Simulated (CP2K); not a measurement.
# MP2/def2-SVPD run of CClF3 (SMILES FC(F)(F)Cl)

Aim: the energy change on altering one bond length of CClF3 at MP2/def2-SVPD, from 2 runs. 

The results are computed with CP2K 2026.2.

## 1. The system as given

CClF3: 5 atoms, total charge 0, spin state singlet. As SMILES, `FC(F)(F)Cl`. Geometry: relaxed at PBE0-D4/def2-TZVP.

Bond lengths: F1–C2 1.322 Å, C2–F3 1.322 Å, C2–F4 1.322 Å, C2–Cl5 1.756 Å. Angles: F1–C2–F3 108.7°, F1–C2–F4 108.7°, F1–C2–Cl5 110.2°, F3–C2–F4 108.7°, F3–C2–Cl5 110.2°, F4–C2–Cl5 110.2°.

## 2. A single-point energy at MP2/def2-SVPD

Contents of qs.inp:

```
&GLOBAL
  PROJECT qs
  RUN_TYPE ENERGY
  PRINT_LEVEL MEDIUM
&END

&FORCE_EVAL
  METHOD Quickstep
  &DFT
    BASIS_SET_FILE_NAME ./def2_svpd.basis
    POTENTIAL_FILE_NAME POTENTIAL
    # Quickstep
    &QS
      METHOD GAPW
      EPS_DEFAULT 1.0E-10
    &END
    # real-space grids
    &MGRID
      CUTOFF 280
      REL_CUTOFF 50
      NGRIDS 4
    &END
    &POISSON
      PERIODIC NONE
      POISSON_SOLVER MULTIPOLE
    &END
    &SCF
      SCF_GUESS ATOMIC
      EPS_SCF 1.0E-07
      MAX_SCF 150
      ADDED_MOS 3
      &DIAGONALIZATION
        ALGORITHM STANDARD
      &END
      &MIXING
        METHOD DIRECT_P_MIXING
        ALPHA 0.4
      &END
    &END
    # exchange and correlation
    &XC
      &XC_FUNCTIONAL NONE
      &END
      &HF
        FRACTION 1
        &SCREENING
          EPS_SCHWARZ 1.0E-10
        &END
        &MEMORY
          MAX_MEMORY 1050
        &END
      &END
      # correlation from orbitals
      &WF_CORRELATION
        &MP2
          METHOD DIRECT_CANONICAL
        &END
        MEMORY 900
      &END
    &END
    # extra output
    &PRINT
      &MOMENTS
        PERIODIC F
        REFERENCE COM
        MAX_MOMENT 1
      &END
      &MO ON
        ENERGIES T
        OCCUPATION_NUMBERS T
        NDIGITS 6
        &EACH
          QS_SCF 0
        &END
        ADD_LAST NUMERIC
      &END
      &LOWDIN ON
      &END
      &HIRSHFELD OFF
      &END
    &END
  &END
  # structure
  &SUBSYS
    # box in angstrom
    &CELL
      ABC 10.7 11.1 10.7
      PERIODIC NONE
    &END
    &COORD
      UNIT bohr
      F      0.4038345     0.0360938     2.5059658
      C     -0.0041574    -0.1559024     0.0493219
      F     -2.3614018    -0.8968640    -0.3157732
      F      1.5338907    -1.8878364    -0.8853367
      Cl     0.5221313     2.7652362    -1.4324124
    &END
    &TOPOLOGY
      &CENTER_COORDINATES
      &END
    &END
    &KIND F
      BASIS_SET def2-SVPD
      POTENTIAL ALL
      LEBEDEV_GRID 194
      RADIAL_GRID 100
    &END
    &KIND C
      BASIS_SET def2-SVPD
      POTENTIAL ALL
      LEBEDEV_GRID 194
      RADIAL_GRID 100
    &END
    &KIND Cl
      BASIS_SET def2-SVPD
      POTENTIAL ALL
      LEBEDEV_GRID 194
      RADIAL_GRID 100
    &END
  &END
&END
```

On the command line:

```bash
$ OMP_NUM_THREADS=1 cp2k.psmp -i qs.inp -o qs.out
```

The log of the run, shortened:

```text
CP2K| version string:                                       CP2K version 2026.2
[...]
 GLOBAL| Method name                                                        CP2K
[...]
 GLOBAL| Run type                                                         ENERGY
[...]
 DFT| Spin restricted Kohn-Sham (RKS) calculation                            RKS
 DFT| Multiplicity                                                             1
[...]
 DFT| Charge                                                                   0
[...]
 QS| Method:                                                                GAPW
[...]
 QS| Density cutoff [a.u.]:                                                140.0
[...]
 QS| Relative density cutoff [a.u.]:                                        25.0
[...]
                             - Atoms:                                          5
[...]
                             - Spherical basis functions:                    116
[...]
 Number of electrons:                                                         50
[...]
     1 P_Mix/Diag. 0.40E+00    4.7     0.59958568      -796.3320564013 -7.96E+02
[...]
    18 DIIS/Diag.  0.10E-06    0.6     0.00000010      -795.2890402132 -1.59E-12
  *** SCF run converged in    18 steps ***
[...]
  Overlap energy of the core charge distribution:               0.00000010599673
  Self energy of the core charge distribution:               -541.64534207015492
  Core Hamiltonian energy:                                   -287.01125918235914
  Hartree energy:                                              78.39961348104632
  Exchange-correlation energy:                                  0.00000000000000
  Hartree-Fock Exchange energy:                               -62.90665829486794
[...]
                     Mulliken Population Analysis
 #  Atom  Element  Kind  Atomic population                           Net charge
       1     F        1          9.541073                             -0.541073
       2     C        2          3.938594                              2.061406
       3     F        1          9.541140                             -0.541140
       4     F        1          9.541251                             -0.541251
       5     Cl       3         17.437943                             -0.437943
 # Total charge                             50.000000                  0.000000
[...]
  Dipole moment [Debye]
    X=  0.8435644E-01 Y=  0.4714549E+00 Z= -0.2366854E+00  Total=      0.5342337
[...]
 ENERGY| Total FORCE_EVAL ( QS ) energy [hartree]           -796.167652007914512
[...]
```

It took 21 s on 1 thread of Arm Neoverse V2, shared host; peak memory 0.7 GiB.

## 3. The distorted shape at the same level

Contents of molecule.xyz:

```xyz
5

F     -0.009092    -1.217498     1.953359
C     -0.224992    -1.319098     0.653359
F     -1.472392    -1.711198     0.460159
F      0.588908    -2.235598     0.158759
Cl     0.276300     1.463300    -0.758000
```

Contents of molecule.inp:

```
&GLOBAL
 PROJECT molecule
 RUN_TYPE ENERGY
 PRINT_LEVEL MEDIUM
&END GLOBAL

&FORCE_EVAL
 METHOD QS
 &DFT
  BASIS_SET_FILE_NAME ./def2_svpd.basis
  POTENTIAL_FILE_NAME POTENTIAL
  CHARGE 0
  MULTIPLICITY 1
  &QS
   METHOD GAPW
   EPS_DEFAULT 1.0E-10
  &END QS
  &MGRID
   CUTOFF 280
   REL_CUTOFF 50
   NGRIDS 4
  &END MGRID
  &POISSON
   PERIODIC NONE
   POISSON_SOLVER MULTIPOLE
  &END POISSON
  &SCF
   SCF_GUESS ATOMIC
   EPS_SCF 1.0E-07
   MAX_SCF 100
   ADDED_MOS 5
   &DIAGONALIZATION
    ALGORITHM STANDARD
   &END DIAGONALIZATION
   &MIXING
    METHOD DIRECT_P_MIXING
    ALPHA 0.4
   &END MIXING
  &END SCF
  &XC
   &XC_FUNCTIONAL NONE
   &END XC_FUNCTIONAL
   &HF
    FRACTION 1
    &SCREENING
     EPS_SCHWARZ 1.0E-10
     SCREEN_ON_INITIAL_P F
    &END SCREENING
    &INTERACTION_POTENTIAL
     POTENTIAL_TYPE COULOMB
    &END INTERACTION_POTENTIAL
    &MEMORY
     MAX_MEMORY 1050
    &END MEMORY
   &END HF
   &WF_CORRELATION
    &MP2
     METHOD DIRECT_CANONICAL
    &END MP2
    MEMORY 900
   &END WF_CORRELATION
  &END XC
  &PRINT
   &MOMENTS
    PERIODIC F
    REFERENCE COM
    MAX_MOMENT 1
   &END MOMENTS
   &MO ON
    ENERGIES T
    OCCUPATION_NUMBERS T
    NDIGITS 6
    &EACH
     QS_SCF 0
    &END EACH
    ADD_LAST NUMERIC
   &END MO
   &LOWDIN ON
   &END LOWDIN
   &HIRSHFELD OFF
   &END HIRSHFELD
  &END PRINT
 &END DFT
 &SUBSYS
  &CELL
   ABC [angstrom] 10.7 12.3 11.3
   PERIODIC NONE
  &END CELL
  &TOPOLOGY
   COORD_FILE_NAME molecule.xyz
   COORD_FILE_FORMAT XYZ
   &CENTER_COORDINATES
   &END CENTER_COORDINATES
  &END TOPOLOGY
  &KIND F
   BASIS_SET def2-SVPD
   POTENTIAL ALL
   LEBEDEV_GRID 194
   RADIAL_GRID 100
  &END KIND
  &KIND C
   BASIS_SET def2-SVPD
   POTENTIAL ALL
   LEBEDEV_GRID 194
   RADIAL_GRID 100
  &END KIND
  &KIND Cl
   BASIS_SET def2-SVPD
   POTENTIAL ALL
   LEBEDEV_GRID 194
   RADIAL_GRID 100
  &END KIND
 &END SUBSYS
&END FORCE_EVAL
```

On the command line:

```bash
$ OMP_NUM_THREADS=1 cp2k.psmp -i molecule.inp -o molecule.out
```

The log of the run, shortened:

```text
CP2K| version string:                                       CP2K version 2026.2
[...]
 GLOBAL| Method name                                                        CP2K
[...]
 GLOBAL| Run type                                                         ENERGY
[...]
 DFT| Spin restricted Kohn-Sham (RKS) calculation                            RKS
 DFT| Multiplicity                                                             1
[...]
 DFT| Charge                                                                   0
[...]
 QS| Method:                                                                GAPW
[...]
 QS| Density cutoff [a.u.]:                                                140.0
[...]
 QS| Relative density cutoff [a.u.]:                                        25.0
[...]
                             - Atoms:                                          5
[...]
                             - Spherical basis functions:                    116
[...]
 Number of electrons:                                                         50
[...]
     1 P_Mix/Diag. 0.40E+00    4.5     0.58119849      -795.6612071032 -7.96E+02
[...]
    21 DIIS/Diag.  0.10E-06    0.6     0.00000006      -795.0986063623 -1.14E-13
  *** SCF run converged in    21 steps ***
[...]
  Overlap energy of the core charge distribution:               0.00000008400644
  Self energy of the core charge distribution:               -541.64534207015492
  Core Hamiltonian energy:                                   -287.72194369407481
  Hartree energy:                                              79.06451008914723
  Exchange-correlation energy:                                  0.00000000000000
  Hartree-Fock Exchange energy:                               -62.57243456043545
[...]
                     Mulliken Population Analysis
 #  Atom  Element  Kind  Atomic population                           Net charge
       1     F        1          9.470153                             -0.470153
       2     C        2          4.255232                              1.744768
       3     F        1          9.470342                             -0.470342
       4     F        1          9.470449                             -0.470449
       5     Cl       3         17.333823                             -0.333823
 # Total charge                             50.000000                 -0.000000
[...]
 ENERGY| Total FORCE_EVAL ( QS ) energy [hartree]           -796.025988378507350
[...]
```

Run time: 23 s. Hardware: 1 thread of Arm Neoverse V2, shared host; peak memory 0.76 GiB.

## 4. What came out

Level: MP2/def2-SVPD.

```
                                                                quantity          value
                                               first shape: total energy  -796.16765 Eh
    first shape: dipole moment (of the density that the program reports)         0.53 D
                        first shape: HOMO energy (Hartree–Fock orbitals)      -13.87 eV
                        first shape: LUMO energy (Hartree–Fock orbitals)        2.51 eV
                      first shape: HOMO–LUMO gap (Hartree–Fock orbitals)       16.38 eV
                                         first shape: correlation energy     -878.6 mEh
                                           distorted shape: total energy  -796.02599 Eh
distorted shape: dipole moment (of the density that the program reports)         4.20 D
                    distorted shape: HOMO energy (Hartree–Fock orbitals)      -11.01 eV
                    distorted shape: LUMO energy (Hartree–Fock orbitals)       -3.50 eV
                  distorted shape: HOMO–LUMO gap (Hartree–Fock orbitals)        7.51 eV
                                     distorted shape: correlation energy     -927.4 mEh
      energy change with the C2–Cl5 bond stretched from 1.756 to 3.160 Å       3.855 eV
```

**Reading.** One bond (distorted shape) is far stretched, which a spin-restricted single reference describes badly; perturbation theory on it can break down and give far too much correlation. With the C2–Cl5 bond stretched from 1.756 to 3.160 Å the energy rises by 3.85 eV (372 kJ/mol). The first shape isn't relaxed at this level, so the change isn't measured from a minimum. A restricted reference can't describe the breaking bond well at this length.
